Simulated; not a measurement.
Cost and result for the atomization energy of `S=COC=S` (7 atoms, 6 bonds).

| atom | x (Å) | y (Å) | z (Å) |
| --- | --- | --- | --- |
| S1 | -2.062 | 1.727 | 0.066 |
| C2 | -0.937 | 0.619 | 0.299 |
| O3 | 0.030 | 0.349 | -0.607 |
| C4 | 0.938 | -0.610 | -0.315 |
| S5 | 2.123 | -1.015 | -1.304 |
| H6 | -0.865 | 0.001 | 1.198 |
| H7 | 0.773 | -1.071 | 0.662 |

Charge 0, multiplicity 1. Geometry: relaxed with PBE0-D4/def2-TZVP. It is one conformer, not always the lowest. Program: an electronic-structure code. All runs use 2 threads of an AMD EPYC 7B13 on a shared host. Times are those of one run each, without the atoms' runs, and a repeat can differ threefold. Electronic energies, without spin–orbit coupling; frozen cores. CCSD(T)/CBS adds CCSD(T) − MP2 in def2-TZVPP to the MP2 limit, and its time is that of the two runs behind it. T1 = 0.018; the RHF reference is unstable towards UHF. HSE06 is the plane-wave form, built on full-range PBE exchange.

CCSD(T)/CBS is a level of theory with its own doubt, some kJ/mol a heavy atom from the limit and from the frozen cores, so smaller differences don't rank the functionals.

```
                             level  functions  wall time
                BLYP-D4/def2-TZVPP        205      2.3 s
   PBE-D4/def2-TZVPP (with forces)        205        3 s
               BHLYP-D4/def2-TZVPP        205      3.4 s
                PBE0-D4/def2-TZVPP        205      3.6 s
               HSE06-D4/def2-TZVPP        205      3.7 s
                  CCSD(T)/def2-SVP         88      3.8 s
r2SCAN-D4/def2-TZVPP (with forces)        205      4.9 s
             r2SCANh-D4/def2-TZVPP        205      5.5 s
                 B2PLYP/def2-TZVPP        205        7 s
                 B97M-V/def2-TZVPP        205      8.5 s
                    MP2/def2-QZVPP        371       22 s
                CCSD(T)/def2-TZVPP        205       85 s
                 CCSD(T)/CBS(def2)          –      110 s
```

Question: What atomization energy does each give, and how far from CCSD(T)/CBS? (An estimate is asked.)

Answer: the program gave:
| level | atomization (kcal/mol) | difference from CCSD(T)/CBS | per bond |
| --- | --- | --- | --- |
| BLYP-D4/def2-TZVPP | 652.3 | 12.6 | 2.1 |
| PBE-D4/def2-TZVPP (with forces) | 679.2 | 39.5 | 6.6 |
| BHLYP-D4/def2-TZVPP | 601.9 | -37.8 | -6.3 |
| PBE0-D4/def2-TZVPP | 649.7 | 10.0 | 1.7 |
| HSE06-D4/def2-TZVPP | 650.7 | 11.0 | 1.8 |
| CCSD(T)/def2-SVP | 597.4 | -42.3 | -7.0 |
| r2SCAN-D4/def2-TZVPP (with forces) | 650.3 | 10.6 | 1.8 |
| r2SCANh-D4/def2-TZVPP | 640.5 | 0.8 | 0.1 |
| B2PLYP/def2-TZVPP | 634.6 | -5.1 | -0.9 |
| B97M-V/def2-TZVPP | 649.4 | 9.7 | 1.6 |
| MP2/def2-QZVPP | 656.4 | 16.7 | 2.8 |
| CCSD(T)/def2-TZVPP | 618.0 | -21.7 | -3.6 |
| CCSD(T)/CBS(def2) | 639.7 | 0.0 | 0.0 |

The D4 term adds +6.4 kcal/mol with B3LYP and +3.3 kcal/mol with PBE0; it sums over pairs of atoms, weighted by their polarisabilities, and B3LYP, whose exchange is more repulsive, gets the larger term. From BLYP to BHLYP (50 % exact exchange), in def2-TZVPP and without D4, the atomization energy moves by −46.4 kcal/mol: exact exchange takes away binding that semilocal exchange gives to molecules. At CCSD(T), def2-SVP lies −42.3 kcal/mol from the extrapolated value and def2-TZVPP −21.8 kcal/mol: correlation converges slowly with the basis, and small sets miss more of it in the bonded molecule than in its fragments.

B3LYP here is the variant with VWN-RPA as its local correlation; programs differ in this.
